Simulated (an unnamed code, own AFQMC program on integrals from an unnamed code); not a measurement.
**C₃H₈Mg, singlet, reference energies and how methods fare**

```xyz
12

C    -1.3488    1.5968    0.7897
C    -0.7213    0.2604    1.1974
Mg    0.5300   -0.6825   -0.2260
C     1.7745   -1.6260   -1.6307
H    -1.9844    1.5034   -0.1076
H    -1.9893    2.0312    1.5793
H    -0.5883    2.3607    0.5533
H    -0.1386    0.3951    2.1289
H    -1.5208   -0.4536    1.4743
H     2.4740   -0.9189   -2.1106
H     1.1991   -2.1034   -2.4432
H     2.3908   -2.4183   -1.1706
```

Geometry: a PBE0/def2-SVP stationary point, not shown to be a minimum. Basis def2-TZVP. Noble-gas cores (and the filled d shells of Ga–Kr and In–Xe) are frozen. Integrals, coupled cluster, full CI and functionals: unnamed code; the random walks run on the same integrals in our own AFQMC program. ph-AFQMC/CISD is guided by a CISD state made of CCSD amplitudes; releasing the constraint for a short imaginary time cuts its bias at the price of noise, slowly where states lie close. Uncertainties: one standard error, sampling alone.

Best estimates are CCSD(T) at the basis-set limit (def2-TZVPP/QZVPP) plus the step from CCSD(T) to the highest rung at hand in def2-TZVP, named in the table (released AFQMC can keep some 10 meV of bias). Fragments are relaxed and keep their bonds. No zero-point, core-correlation or spin–orbit terms. Other levels are in def2-TZVP; a dash marks a level that is missing or breaks spin symmetry for a member.

Cautions: C₃H₈Mg (singlet): the released value is read at 0.99 1/Eh, later times being too noisy (meV from the phaseless value at times in 1/Eh: -16 ± 10 at 0.24, -31 ± 12 at 0.51, -27 ± 8 at 0.99, -11 ± 25 at 1.50); CH₃Mg (doublet): its ph-AFQMC/CISD value lies 15 ± 3 meV above CCSDT(Q).

```
                                          process  wB97M-V (eV)
Mg3–C2 → CH3Mg (doublet; Mg–CH3) + C2H5 (doublet)          2.60
                                    to free atoms         43.09
```

(1) From these values, estimate the best estimates.

(1) 
```tsv
process	best estimate (eV)	highest rung
Mg3–C2 → CH3Mg (doublet; Mg–CH3) + C2H5 (doublet)	2.57 ± 0.009	released AFQMC
to free atoms	43.19 ± 0.008	released AFQMC
```

Errors against the best estimates in eV, in the same order:

| level | error, 1 | error, 2 |
| --- | --- | --- |
| MP2 | -0.02 | -1.31 |
| CCSD(T) | -0.12 | -1.54 |
| ph-AFQMC/CISD | -0.10 ± 0.01 | -1.52 ± 0.01 |
| CCSD(T)/CBS | -0.02 | -0.03 |
| PBE | -0.21 | 0.36 |
| r2SCAN | -0.36 | 0.08 |
| PBE0 | -0.26 | -0.06 |
| B3LYP | -0.29 | -0.29 |
| wB97M-V | 0.04 | -0.10 |
| B2PLYP | -0.19 | -0.64 |

Cost at the first geometry (cards were shared with other jobs): PBE0/def2-TZVP, 7 s on 1 thread of AMD EPYC 7R13 Processor (Zen 3), with other jobs on the host; RCCSD(T)/def2-TZVP, 7.5 s on 1 × NVIDIA H100 80GB HBM3 with 1 thread of AMD EPYC 7R13 Processor (Zen 3), with other jobs on the host; CCSD(T)/def2-QZVPP, 22 s on 1 × NVIDIA H100 80GB HBM3 with 1 thread of AMD EPYC 7R13 Processor (Zen 3), on a shared host.

Best estimates are given only where the step beyond CCSD(T) is under 0.3 eV and no member's determinant is very poor (T1 over 0.05, or 0.07 for open shells, ⟨S²⟩ too high by 0.3, two states mixed), so the hardest cases are missing from such tables.

The functionals ran in a triple-zeta set and keep a basis error of their own, a few kJ/mol for each bond in atomization energies and more for double hybrids, so close places among them and the extrapolated levels can swap.

Each member of a difference takes its own highest rung, so a best estimate needn't equal the limit plus the step of one row. Released energies are given only where the last usable release times agree within the noise; a slower fall can still hide under it.
